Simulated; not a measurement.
## Rock-salt NaCl: LA phonon frequency at X by level of theory

No measured value is used here.

```json
[
 {"level (code)": "LDA", "value (cm⁻¹)": "136", "cell (Å³/atom)": "20.39"},
 {"level (code)": "PBE", "value (cm⁻¹)": "138", "cell (Å³/atom)": "23.10"},
 {"level (code)": "PBEsol", "value (cm⁻¹)": "136", "cell (Å³/atom)": "21.97"},
 {"level (code)": "r²SCAN", "value (cm⁻¹)": "[?]", "cell (Å³/atom)": "22.04"}
]
```

Q: What belongs in the gaps?

A: 
- r²SCAN, value (cm⁻¹): 143

Each level is taken at its own relaxed cell. Cutoffs differ between the levels. The program's density-functional and Hartree–Fock values are scalar-relativistic unless marked +SOC, with PAW data made under PBE.
